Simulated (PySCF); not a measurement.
# AlH3Cl− (SMILES [AlH3-][Cl]) at CCSD(T)/STO-3G

Aim: the energy change on altering one bond length of AlH3Cl− at CCSD(T)/STO-3G, from 2 runs. 

Program for the calculation: PySCF 2.14.0.

12 further runs of the same task are left out: 1 that didn't finish, 11 set aside as unsound or not needed.

## Step 1: Starting point

AlH3Cl−: 5 atoms, total charge -1, spin state singlet. As SMILES, `[AlH3-][Cl]`. The shape comes from GFN2-xTB, which is rough for such elements, and wasn't checked as a minimum.

Bond lengths: Al1–Cl2 2.098 Å, Al1–H3 1.609 Å, Al1–H4 1.608 Å, Al1–H5 1.608 Å. Angles: Cl2–Al1–H3 107.0°, Cl2–Al1–H4 107.0°, Cl2–Al1–H5 107.1°, H3–Al1–H4 111.8°, H3–Al1–H5 111.7°, H4–Al1–H5 111.8°.

## Step 2: The energy at CCSD(T)/STO-3G

Input file calc.py:

```python
# [AlH3-][Cl]
from pyscf import gto, cc

mol = gto.M(
    atom=[
    ('Al', (0.109160, -0.000440, -0.082500)),
    ('Cl', (-1.562720, -0.002110, 1.184250)),
    ('H', (0.226090, 1.478490, -0.704190)),
    ('H', (-0.160190, -1.106410, -1.218300)),
    ('H', (1.387660, -0.369540, 0.820730)),
],
    max_memory=1860,
    verbose=3,
    charge=-1,
    basis='sto-3g',
)

myscf = mol.RHF()
myscf.conv_tol = 1e-10
myscf.kernel()
if not myscf.converged:
    myscf = myscf.newton().run(myscf.mo_coeff, myscf.mo_occ)

mycc = cc.CCSD(myscf, frozen=10)
mycc.kernel()
e_t = mycc.ccsd_t()
energy = mycc.e_tot + e_t
print('Final energy', energy)
```

Run with:

```sh
$ OMP_NUM_THREADS=1 python calc.py
```

Log:

```text
converged SCF energy = -695.309688128955
E(CCSD) = -695.3617883954128  E_corr = -0.05210026645736402
CCSD(T) correction = -0.000338624967750083
Final energy -695.3621270203805
```

Wall time 1.2 s (1 thread of Arm Neoverse N1, shared host); peak memory 0.12 GiB.

## Step 3: The distorted shape, same level

Input file geometry.xyz:

```xyz
5

Al     0.085778    -0.296180     0.041819
Cl    -1.586102    -0.297850     1.308569
H      0.226090     1.478490    -0.704190
H     -0.183572    -1.402150    -1.093981
H      1.364278    -0.665280     0.945049
```

Input file input.py:

```python
from pyscf import gto, cc

mol = gto.M(
    atom='geometry.xyz',
    charge=-1,
    max_memory=1860,
    verbose=4,
    basis='sto-3g',
)

hf = mol.RHF()
hf.conv_tol = 1e-10
hf.kernel()
if not hf.converged:
    hf = hf.newton().run(hf.mo_coeff, hf.mo_occ)

mycc = cc.CCSD(hf, frozen=10)
mycc.kernel()
e_t = mycc.ccsd_t()
e_final = mycc.e_tot + e_t
print('E(%s) = %.9f' % ('CCSD(T)', e_final))
```

Run with:

```sh
$ OMP_NUM_THREADS=1 python input.py
```

Log:

```text
PySCF version 2.14.0

[... 53 lines left out ...]
converged SCF energy = -695.262479770188
[... 1 line left out ...]
******** <class 'pyscf.cc.ccsd.CCSD'> ********
CC2 = 0
CCSD nocc = 7, nmo = 11
frozen orbitals 10
max_cycle = 50
direct = 0
conv_tol = 1e-07
conv_tol_normt = 1e-05
diis_space = 6
diis_start_cycle = 0
diis_start_energy_diff = 1e+09
Init t2, MP2 energy = -695.303691610522  E_corr(MP2) -0.0412118403333978
Init E_corr(CCSD) = -0.041211840333402
cycle = 1  E_corr(CCSD) = -0.0530055943956426  dE = -0.0117937541  norm(t1,t2) = 0.0432873
cycle = 2  E_corr(CCSD) = -0.0573410183069695  dE = -0.00433542391  norm(t1,t2) = 0.0175441
cycle = 3  E_corr(CCSD) = -0.0600627119399151  dE = -0.00272169363  norm(t1,t2) = 0.00714864
cycle = 4  E_corr(CCSD) = -0.0600527333909248  dE = 9.97854899e-06  norm(t1,t2) = 0.000567369
cycle = 5  E_corr(CCSD) = -0.0600384796487097  dE = 1.42537422e-05  norm(t1,t2) = 0.000164617
cycle = 6  E_corr(CCSD) = -0.0600402902448443  dE = -1.81059613e-06  norm(t1,t2) = 3.02344e-05
cycle = 7  E_corr(CCSD) = -0.0600402193903246  dE = 7.08545196e-08  norm(t1,t2) = 8.42106e-06
CCSD converged
E(CCSD) = -695.3225199895786  E_corr = -0.06004021939032464
CCSD(T) correction = -0.0004743900255687
E(CCSD(T)) = -695.322994380
```

It took 1.2 s on 1 thread of Arm Neoverse N1, shared host; peak memory 0.12 GiB.

## Step 4: Results

At CCSD(T)/STO-3G, 10 core orbitals frozen:

| quantity | value |
| --- | --- |
| first shape: total energy | -695.36213 Eh |
| first shape: HOMO energy (Hartree–Fock orbitals) | -2.14 eV |
| first shape: LUMO energy (Hartree–Fock orbitals) | 20.19 eV |
| first shape: HOMO–LUMO gap (to an unbound level, set by the basis) | 22.32 eV |
| first shape: correlation energy (10 core orbitals frozen) | -52.4 mEh |
| first shape: (T) correction | -0.34 mEh |
| first shape: T1 diagnostic | 0.006 |
| distorted shape: total energy | -695.32299 Eh |
| distorted shape: HOMO energy (Hartree–Fock orbitals) | -1.23 eV |
| distorted shape: LUMO energy (Hartree–Fock orbitals) | 17.77 eV |
| distorted shape: HOMO–LUMO gap (to an unbound level, set by the basis) | 19.00 eV |
| distorted shape: correlation energy (10 core orbitals frozen) | -60.5 mEh |
| distorted shape: (T) correction | -0.47 mEh |
| distorted shape: T1 diagnostic | 0.009 |
| energy change with the Al1–H3 bond stretched from 1.609 to 1.930 Å | 1.065 eV |

With the Al1–H3 bond stretched from 1.609 to 1.930 Å the energy rises by 1.06 eV (25 kcal/mol). The first shape isn't relaxed at this level, so the change isn't measured from a minimum. The minimal basis adds a large error of its own. The triples (first shape) make up 0.6 % of the correlation energy. The triples (distorted shape) make up 0.8 % of the correlation energy.
